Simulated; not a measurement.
Molecule: BF, net charge 0, singlet state. 
Coordinates optimised at B3LYP-D3(BJ)/def2-TZVP:
```xyz
2

B      0.0000     0.0000    -0.8132
F      0.0000     0.0000     0.4518
```

Basis-set convergence of Hartree-Fock and CCSD correlation energies (hartree) with the program. Cores are frozen in the correlated levels unless marked. Spin-orbit coupling is left out. No relativistic terms.

| basis | functions | E(HF) | E(corr, CCSD) |
|---|---|---|---|
| def2-SVPD | 43 | -124.00659 | -0.27152 |
| def2-TZVPPD | 77 | -124.16237 | -0.33429 |
| def2-QZVPPD | 129 | -124.16807 | -0.35882 |

Extrapolating the two largest sets (X = 3 and 4) as X^-3: E(corr) = (64·(-0.35882) - 27·(-0.33429))/37 = -0.3767 Eh, an estimate of the basis-set limit. The largest set recovers 95.2 % of it, the smallest 72.1 %.
